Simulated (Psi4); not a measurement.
# P4 (SMILES P12P3P1P23) at B2PLYP/cc-pVTZ (density fitting, density fitting for correlation, sweep point 2)

Aim: the vertical ionisation energy of P4 at B2PLYP/cc-pVTZ (density fitting, density fitting for correlation, sweep point 2), from 2 runs. Input form: a Python script.

The results are computed with Psi4 1.11.

## Step 1: The molecule

P4: 4 atoms, total charge 0, spin state singlet. As SMILES, `P12P3P1P23`. The shape is that of a PBE0-D4/def2-TZVP optimisation.

Bond lengths: P1–P2 2.184 Å, P1–P3 2.184 Å, P2–P3 2.184 Å, P1–P4 2.184 Å, P2–P4 2.184 Å, P3–P4 2.184 Å. Some angles: P1–P2–P3 60.0°, P1–P2–P4 60.0°, P3–P2–P4 60.0°, P2–P1–P3 60.0°, P2–P1–P4 60.0°, P3–P1–P4 60.0°, P1–P3–P2 60.0°, P1–P3–P4 60.0°, P2–P3–P4 60.0°, P1–P4–P2 60.0°.

## Step 2: The energy at B2PLYP/cc-pVTZ (density fitting, density fitting for correlation, sweep point 2)

Input file calc.py:

```python
import psi4

psi4.set_memory('1600 MB')
psi4.set_num_threads(1)
psi4.core.set_output_file('p4.out', False)

geom = psi4.geometry("""
P     -0.724800    -0.100000     1.119400
P      1.294900     0.109800     0.315700
P     -0.185000    -1.091700    -0.749800
P     -0.385100     1.081900    -0.685200
symmetry c1
""")

psi4.set_options(dict(basis='cc-pVTZ', puream=True, scf_type='df', dft_radial_points=99, dft_spherical_points=590, num_frozen_docc=20))

e, wfn = psi4.energy("b2plyp", molecule=geom, return_wfn=True)
print(f'total energy {e:.8f} hartree = {e * 27.211386:.5f} eV')
for k, v in sorted(psi4.core.scalar_variables().items()):
    print(f'{k:45s} {v:18.10f}')
```

Launch:

```sh
$ python calc.py
```

p4.out, shortened:

```text
[...]
  Running in c1 symmetry.
[...]
  Nuclear repulsion =  327.132424195368571
[...]
  Multiplicity = 1
[...]
  Nalpha       = 30
  Nbeta        = 30
[...]
    Number of basis functions: 136
[...]
   @DF-RKS iter   1: -1364.78837125884024    1.48003e-01   2.61321e-03 DIIS/ADIIS
[...]
   @DF-RKS iter   7: -1364.83592032361935   -1.43746e-09   4.43935e-07 DIIS
[...]
    Orbital Energies [Eh]
    ---------------------
    Doubly Occupied:
       1A    -78.313367     2A    -78.313359     3A    -78.313358
       4A    -78.313354     5A     -6.966659     6A     -6.966404
       7A     -6.966400     8A     -6.966397     9A     -5.016309
      10A     -5.015739    11A     -5.015736    12A     -5.015734
      13A     -5.015326    14A     -5.015326    15A     -5.015205
      16A     -5.015204    17A     -5.015203    18A     -5.015078
      19A     -5.015076    20A     -5.015074    21A     -0.917544
      22A     -0.616665    23A     -0.616654    24A     -0.616650
      25A     -0.398272    26A     -0.337398    27A     -0.337388
      28A     -0.337383    29A     -0.306088    30A     -0.306085
[...]
  @DF-RKS Final Energy: -1364.83592032361935
   => Energetics <=
    Nuclear Repulsion Energy =            327.1324241953685714
    One-Electron Energy =               -2540.0792611262131686
    Two-Electron Energy =                 892.4704232073662524
    DFT Exchange-Correlation Energy =     -44.3595066001406835
    Empirical Dispersion Energy =           0.0000000000000000
    VV10 Nonlocal Energy =                  0.0000000000000000
    Total Energy =                      -1364.8359203236191206
[...]
 Multipole Moments:
 ------------------------------------------------------------------------------------
     Multipole            Electronic (a.u.)      Nuclear  (a.u.)        Total (a.u.)
 ------------------------------------------------------------------------------------
 L = 1.  Multiply by 2.5417464519 to convert [e a0] to [Debye]
 Dipole X            :         -0.0000591           -0.0000000           -0.0000591
 Dipole Y            :         -0.0000293           -0.0000000           -0.0000293
 Dipole Z            :         -0.0000272            0.0000000           -0.0000272
 Magnitude           :                                                    0.0000713
[...]
```

Standard output:

```text
total energy -1365.03756606 hartree = -37144.56411 eV
B2PLYP DOUBLE-HYBRID CORRECTION ENERGY             -0.2016457372
B2PLYP TOTAL ENERGY                             -1365.0375660608
CURRENT ENERGY                                  -1365.0375660608
CURRENT REFERENCE ENERGY                        -1364.8359203236
DD SOLVATION ENERGY                                 0.0000000000
DFT FUNCTIONAL TOTAL ENERGY                     -1364.8359203236
DFT TOTAL ENERGY                                -1365.0375660608
DFT VV10 ENERGY                                     0.0000000000
DFT XC ENERGY                                     -44.3595066001
DOUBLE-HYBRID CORRECTION ENERGY                    -0.2016457372
GRID ELECTRONS ALPHA                               30.0000002285
GRID ELECTRONS BETA                                30.0000002285
GRID ELECTRONS TOTAL                               60.0000004570
NUCLEAR REPULSION ENERGY                          327.1324241954
ONE-ELECTRON ENERGY                             -2540.0792611262
PCM POLARIZATION ENERGY                             0.0000000000
PE ENERGY                                           0.0000000000
SCF ITERATION ENERGY                            -1364.8359203236
SCF ITERATIONS                                      7.0000000000
SCF TOTAL ENERGY                                -1364.8359203236
TWO-ELECTRON ENERGY                               892.4704232074
XC GRID RADIAL POINTS                              99.0000000000
XC GRID SPHERICAL POINTS                          590.0000000000
XC GRID TOTAL POINTS                           215074.0000000000
```

It took 13 s on 1 thread of Intel Xeon 6975P-C (Granite Rapids), shared host; peak memory 1.2 GiB.

## Step 3: The doublet cation

Input file calc.py:

```python
import psi4

psi4.set_memory(1600000000)
psi4.set_num_threads(1)
psi4.set_output_file('p4.out', False)

m = psi4.geometry("""
1 2
P     -0.724800    -0.100000     1.119400
P      1.294900     0.109800     0.315700
P     -0.185000    -1.091700    -0.749800
P     -0.385100     1.081900    -0.685200
units angstrom
symmetry c1
""")

options = {'basis': 'cc-pVTZ', 'reference': 'uks', 'puream': True, 'scf_type': 'df', 'dft_radial_points': 99, 'dft_spherical_points': 590, 'num_frozen_docc': 20, 'maxiter': 100}
psi4.set_options(options)

e, wfn = psi4.energy("b2plyp", return_wfn=True)
print(f'total energy {e:.8f} hartree = {e * 27.211386:.5f} eV')
```

Launch:

```sh
$ python calc.py
```

p4.out, shortened:

```text
[...]
  Running in c1 symmetry.
[...]
  Nuclear repulsion =  327.132424195368571
[...]
  Multiplicity = 2
[...]
  Nalpha       = 30
  Nbeta        = 29
[...]
    Number of basis functions: 136
[...]
   @DF-UKS iter   1: -1364.47591687493059    4.60457e-01   1.94595e-03 DIIS/ADIIS
[...]
   @DF-UKS iter   9: -1364.49455607782284   -3.60809e-07   9.59869e-07 DIIS
[...]
   @S^2 Observed:                7.623197991E-01
[...]
    Orbital Energies [Eh]
    ---------------------
    Alpha Occupied:
       1A    -78.553576     2A    -78.553566     3A    -78.553558
       4A    -78.553551     5A     -7.205196     6A     -7.204936
       7A     -7.204929     8A     -7.204920     9A     -5.257490
      10A     -5.257455    11A     -5.257326    12A     -5.257258
      13A     -5.253206    14A     -5.252589    15A     -5.252576
      16A     -5.252535    17A     -5.252053    18A     -5.251947
      19A     -5.251881    20A     -5.251803    21A     -1.158933
      22A     -0.864267    23A     -0.851393    24A     -0.845599
      25A     -0.616749    26A     -0.563442    27A     -0.562257
      28A     -0.560927    29A     -0.554482    30A     -0.529507
    Alpha Virtual:
[...]
  @DF-UKS Final Energy: -1364.49455607782284
   => Energetics <=
    Nuclear Repulsion Energy =            327.1324241953685714
    One-Electron Energy =               -2526.0360321015605223
    Two-Electron Energy =                 878.6329561705890683
    DFT Exchange-Correlation Energy =     -44.2239043422197611
    Empirical Dispersion Energy =           0.0000000000000000
    VV10 Nonlocal Energy =                  0.0000000000000000
    Total Energy =                      -1364.4945560778228355
[...]
 Multipole Moments:
 ------------------------------------------------------------------------------------
     Multipole            Electronic (a.u.)      Nuclear  (a.u.)        Total (a.u.)
 ------------------------------------------------------------------------------------
 L = 1.  Multiply by 2.5417464519 to convert [e a0] to [Debye]
 Dipole X            :          0.0000937           -0.0000000            0.0000937
 Dipole Y            :         -0.0000296           -0.0000000           -0.0000296
 Dipole Z            :          0.0001711            0.0000000            0.0001711
 Magnitude           :                                                    0.0001973
[...]
```

On the terminal:

```text
total energy -1364.68579687 hartree = -37134.99199 eV
```

It took 16 s on 1 thread of Intel Xeon 6975P-C (Granite Rapids), shared host; peak memory 1.2 GiB.

## Step 4: What came out

Level: B2PLYP/cc-pVTZ (density fitting, density fitting for correlation, sweep point 2), 20 core orbitals frozen.

```
                                                                quantity           value
                                                singlet P4: total energy  -1365.03757 Eh
                           singlet P4: HOMO energy (SCF part's orbitals)        -8.33 eV
                           singlet P4: LUMO energy (SCF part's orbitals)         0.60 eV
                         singlet P4: HOMO–LUMO gap (SCF part's orbitals)         8.93 eV
                                            doublet cation: total energy  -1364.68580 Eh
doublet cation: HOMO energy (SCF part's orbitals) (highest over α and β)       -14.21 eV
 doublet cation: LUMO energy (SCF part's orbitals) (lowest over α and β)       -10.26 eV
                                                    doublet cation: ⟨S²⟩           0.762
                      vertical ionisation energy (to the doublet cation)        9.572 eV
```

What this shows: Removing an electron at fixed nuclei costs 9.57 eV (221 kcal/mol). The negative HOMO energy of the first species, 8.33 eV, lies 1.24 eV below that difference.
